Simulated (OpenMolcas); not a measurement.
**A workflow on singlet [BH2]+**

Aim: a series of 9 runs (HF/3-21G, CASSCF(4,6)/3-21G, CASPT2(4,6)/3-21G, CASPT2[IPEA 0](4,6)/3-21G, SC-NEVPT2(4,6)/3-21G, PC-NEVPT2(4,6)/3-21G, MC-PDFT[tPBE](4,6)/3-21G, MRCI(4,6)/3-21G, and more) of singlet [BH2]+. 

The results are computed with OpenMolcas 26.06.

## Step 1: Starting point

The species is [BH2]+ (3 atoms), meant as a singlet with charge +1. SMILES of the parent species: `[BH2]`. The shape is that of a GFN2-xTB optimisation. That shape belongs to the parent species and isn't relaxed for this state.

Bond lengths: B1–H2 1.159 Å, B1–H3 1.159 Å. Angles: H2–B1–H3 128.4°.

## Step 2: The energy at HF/3-21G (run 1)

step1.inp

```
>>> EXPORT MOLCAS_PRINT=2

&GATEWAY
  BasLib
  $CurrDir
  BasisSet
  B.3-21G....
  B1 0.262840 -0.166230 0.128640 angstrom
  End of Basis
  BasisSet
  H.3-21G....
  H2 0.280020 0.985320 0.260980 angstrom
  H3 -0.542860 -0.819090 -0.389630 angstrom
  End of Basis

&SEWARD

&SCF
  Charge
  1
  PrOrbitals
  1 1
```

The basis set 3-21G is read from a file made from the Basis Set Exchange's data (not shown).

The run is started by

```console
export MOLCAS_MEM=1860
pymolcas step1.inp > step1.log
```

What it wrote:

```text
--- Start Module: gateway ---
[...]
--- Stop Module: gateway /rc=_RC_ALL_IS_WELL_ ---
--- Start Module: seward ---
[...]
      Basis functions           13
--- Stop Module: seward /rc=_RC_ALL_IS_WELL_ ---
--- Start Module: scf ---
[...]
       Convergence after  11 Iterations
[...]
::    Total SCF energy                                -25.2823528865
[...]
      Total spin, S                                     0.0000000000
[...]
      Total electronic charge=    6.000000
      Total            charge=    1.000000
[...]
      Dipole Moment (debye):
      Origin of the operator (angstrom)=    0.2018   -0.1276    0.0988
                   X=  6.6180E-01               Y= -4.1859E-01               Z=  3.2390E-01           Total=  8.4742E-01
      Center of Charge (angstrom)
[...]
--- Stop Module: scf /rc=_RC_ALL_IS_WELL_ ---
[...]
```

Wall time 1.6 s (1 thread of Intel Xeon Platinum 8488C (Sapphire Rapids), shared host); peak memory 0.37 GiB.

## Step 3: A single-point energy at CASSCF(4,6)/3-21G (run 2)

step2.inp

```
* BH2 CASSCF
&GATEWAY
BasLib=$CurrDir
BasisSet
B.3-21G....
B1 0.262840 -0.166230 0.128640 angstrom
End of Basis
BasisSet
H.3-21G....
H2 0.280020 0.985320 0.260980 angstrom
H3 -0.542860 -0.819090 -0.389630 angstrom
End of Basis
&SEWARD
&RASSCF
FileOrb=$CurrDir/step1.ScfOrb
Spin=1
Nactel=4 0 0
Inactive=1
Ras2=6
OrbListing=Nothing
OrbAppear=Compact
```

The basis set 3-21G is read from a file made from the Basis Set Exchange's data (not shown).

The run is started by

```console
export MOLCAS_MEM=1860
pymolcas step2.inp > step2.log
```

What it wrote:

```text
--- Start Module: gateway ---
[...]
--- Stop Module: gateway /rc=_RC_ALL_IS_WELL_ ---
--- Start Module: seward ---
[...]
      Basis functions           13
--- Stop Module: seward /rc=_RC_ALL_IS_WELL_ ---
--- Start Module: rasscf ---
[...]
      Number of active orbitals                  6
[...]
      Spin quantum number                      0.0
[...]
      Active orbitals                            6
[...]
      Number of CSFs                           105
[...]
      Number of root(s) required                 1
[...]
      Convergence after 12 iterations
[...]
      printout of CI-coefficients larger than  0.05 for root  1
      energy=     -25.324693
      conf/sym  111111     Coeff  Weight
             1  220000  -0.98520 0.97061
             4  202000   0.06773 0.00459
             6  022000   0.05419 0.00294
            18  udu00d   0.09120 0.00832
            36  200002   0.05588 0.00312
            43  020200   0.06989 0.00489
[...]
      Natural orbitals and occupation numbers for root  1
      sym 1:   1.966424   1.974214   0.024815   0.010175   0.007385   0.016989
      ************************************************************************************************************************
      *                                                    Final results                                                     *
[...]
::    RASSCF root number  1 Total energy:    -25.32469264
[...]
      Total electronic charge=    6.000000
      Total            charge=    1.000000
[...]
      Dipole Moment (debye):
      Origin of the operator (angstrom)=    0.2018   -0.1276    0.0988
                   X=  5.1336E-01               Y= -3.2470E-01               Z=  2.5125E-01           Total=  6.5734E-01
      Center of Charge (angstrom)
[...]
--- Stop Module: rasscf /rc=_RC_ALL_IS_WELL_ ---
[...]
```

It took 1.9 s on 1 thread of Intel Xeon Platinum 8488C (Sapphire Rapids), shared host; peak memory 0.37 GiB.

Runs 3 to 7 aren't shown in full; the table further down has their settings and results.

## Step 4: The energy at MRCI(4,6)/3-21G (run 8)

step8.input

```
>>> EXPORT MOLCAS_PRINT=2

&gateway
 baslib=$CurrDir
 basisset
 B.3-21G....
 B1 0.262840 -0.166230 0.128640 angstrom
 End of Basis
 basisset
 H.3-21G....
 H2 0.280020 0.985320 0.260980 angstrom
 H3 -0.542860 -0.819090 -0.389630 angstrom
 End of Basis

&seward

&rasscf
 fileorb=$CurrDir/step2.RasOrb
 spin=1
 nactel=4 0 0
 inactive=1
 ras2=6
 orblisting=Nothing
 orbappear=Compact

&motra
 lumorb
 frozen=1

&guga
 electrons=4
 spin=1
 inactive=0
 active=6
 ciall=1

&mrci
 sdci
```

The basis set 3-21G is read from a file made from the Basis Set Exchange's data (not shown).

The run is started by

```console
export MOLCAS_MEM=1860
pymolcas step8.input > step8.log
```

What it wrote:

```text
--- Start Module: gateway ---
[...]
--- Stop Module: gateway /rc=_RC_ALL_IS_WELL_ ---
[...]
      Basis functions           13
[...]
      Number of active orbitals                  6
[...]
      Spin quantum number                      0.0
[...]
      Active orbitals                            6
[...]
      Number of CSFs                           105
[...]
      Number of root(s) required                 1
[...]
      Convergence after  4 iterations
[...]
      printout of CI-coefficients larger than  0.05 for root  1
      energy=     -25.324693
      conf/sym  111111     Coeff  Weight
             1  220000  -0.98520 0.97061
             4  202000   0.06773 0.00459
             6  022000   0.05419 0.00294
            18  udu00d   0.09120 0.00832
            36  200002   0.05588 0.00312
            43  020200   0.06989 0.00489
[...]
      Natural orbitals and occupation numbers for root  1
      sym 1:   1.966424   1.974214   0.024815   0.010175   0.007385   0.016989
      ************************************************************************************************************************
      *                                                    Final results                                                     *
[...]
::    RASSCF root number  1 Total energy:    -25.32469264
[...]
      Dipole Moment (debye):
      Origin of the operator (angstrom)=    0.2018   -0.1276    0.0988
                   X=  5.1336E-01               Y= -3.2471E-01               Z=  2.5125E-01           Total=  6.5735E-01
      Center of Charge (angstrom)
[...]
      *** WARNING: Default frozen orbitals is overwritten by user input.
      *** Default values:   1
[...]
--- Start Module: guga ---
[...]
--- Stop Module: guga /rc=_RC_ALL_IS_WELL_ ---
--- Start Module: mrci ---
[...]
       (But an ACPF correction will be computed)
       USE THE DEFAULT ACPF G-VALUE GFAC=  0.50000000000000000
[...]
                      CI ENERGY:   -25.33385887
[...]
                ACPF CORRECTION:    -0.00002196
[...]
      Total electronic charge=    6.000000
      Total            charge=    1.000000
[...]
     ACPF CORRECTION:     -0.00002196
[...]
  CI State   1     Total energy:    -25.33385887     QDav:     -0.00004403     QACPF:     -0.00002196
[...]
--- Stop Module: mrci /rc=_RC_ALL_IS_WELL_ ---
[...]
```

Wall time 1.8 s (1 thread of Intel Xeon Platinum 8488C (Sapphire Rapids), shared host); peak memory 0.37 GiB.

## Step 5: The energy at MRACPF(4,6)/3-21G (run 9)

step9.input

```
* BH2 MR-ACPF

&GATEWAY
 BasLib=$CurrDir
 BasisSet
 B.3-21G....
 B1 0.262840 -0.166230 0.128640 angstrom
 End of Basis
 BasisSet
 H.3-21G....
 H2 0.280020 0.985320 0.260980 angstrom
 H3 -0.542860 -0.819090 -0.389630 angstrom
 End of Basis

&SEWARD

&RASSCF
 FileOrb=$CurrDir/step2.RasOrb
 Spin=1
 Nactel=4 0 0
 Inactive=1
 Ras2=6
 OrbListing=Nothing
 OrbAppear=Compact

&MOTRA
 LumOrb
 Frozen=1

&GUGA
 Electrons=4
 Spin=1
 Inactive=0
 Active=6
 CIAll=1

&MRCI
 ACPF
```

The basis set 3-21G is read from a file made from the Basis Set Exchange's data (not shown).

The run is started by

```console
export MOLCAS_MEM=1860
pymolcas step9.input > step9.log
```

What it wrote:

```text
--- Start Module: gateway ---
[...]
--- Stop Module: gateway /rc=_RC_ALL_IS_WELL_ ---
[...]
      Basis functions           13
[...]
      Number of active orbitals                  6
[...]
      Spin quantum number                      0.0
[...]
      Active orbitals                            6
[...]
      Number of CSFs                           105
[...]
      Number of root(s) required                 1
[...]
      Convergence after  4 iterations
[...]
      printout of CI-coefficients larger than  0.05 for root  1
      energy=     -25.324693
      conf/sym  111111     Coeff  Weight
             1  220000  -0.98520 0.97061
             4  202000   0.06773 0.00459
             6  022000   0.05419 0.00294
            18  udu00d   0.09120 0.00832
            36  200002   0.05588 0.00312
            43  020200   0.06989 0.00489
[...]
      Natural orbitals and occupation numbers for root  1
      sym 1:   1.966424   1.974214   0.024815   0.010175   0.007385   0.016989
      ************************************************************************************************************************
      *                                                    Final results                                                     *
[...]
::    RASSCF root number  1 Total energy:    -25.32469264
[...]
      Dipole Moment (debye):
      Origin of the operator (angstrom)=    0.2018   -0.1276    0.0988
                   X=  5.1336E-01               Y= -3.2471E-01               Z=  2.5125E-01           Total=  6.5735E-01
      Center of Charge (angstrom)
[...]
      *** WARNING: Default frozen orbitals is overwritten by user input.
      *** Default values:   1
[...]
--- Start Module: guga ---
[...]
--- Stop Module: guga /rc=_RC_ALL_IS_WELL_ ---
--- Start Module: mrci ---
[...]
       USE THE DEFAULT ACPF G-VALUE GFAC=  0.50000000000000000
[...]
    MR ACPF CALCULATION.
[...]
            REFERENCE CI ENERGY:   -25.32469264
[...]
        ACPF CORRELATION ENERGY:    -0.00918824
                    ACPF ENERGY:   -25.33388088
[...]
      Total electronic charge=    6.000000
      Total            charge=    1.000000
[...]
  ACPF State   1     Total energy:    -25.33388088
[...]
--- Stop Module: mrci /rc=_RC_ALL_IS_WELL_ ---
[...]
```

Run time: 1.8 s. Hardware: 1 thread of Intel Xeon Platinum 8488C (Sapphire Rapids), shared host; peak memory 0.37 GiB.

## Step 6: The series

```tsv
run	level	active rule	inactive	energy (Eh)	wall time
1	HF/3-21G	–	–	-25.282353	1.6 s
2	CASSCF(4,6)/3-21G	full valence	1	-25.324693	1.9 s
3	CASPT2(4,6)/3-21G	full valence	1	-25.331794	1.8 s
4	CASPT2[IPEA 0](4,6)/3-21G	full valence	1	-25.331936	1.8 s
5	SC-NEVPT2(4,6)/3-21G	full valence	1	-25.331207	1.8 s
6	PC-NEVPT2(4,6)/3-21G	full valence	1	-25.331293	1.8 s
7	MC-PDFT[tPBE](4,6)/3-21G	full valence	1	-25.391082	1.9 s
8	MRCI(4,6)/3-21G	full valence	1	-25.333859	1.8 s
9	MRACPF(4,6)/3-21G	full valence	1	-25.333881	1.8 s
```

## Step 7: Summary of results

| quantity | value |
| --- | --- |
| run 9, MRACPF(4,6)/3-21G: total energy | -25.33388 Eh |

**Reading.** Below the HF energy at the same shape and in the same basis (3-21G): CASSCF(4,6) -42.3 mEh; CASPT2(4,6) -49.4 mEh; CASPT2[IPEA 0](4,6) -49.6 mEh; SC-NEVPT2(4,6) -48.9 mEh; PC-NEVPT2(4,6) -48.9 mEh; MRCI(4,6) -51.5 mEh. Active-space methods hold only the correlation inside their space unless a perturbation or CI step follows. All runs together took 16 s, the longest 1.9 s.
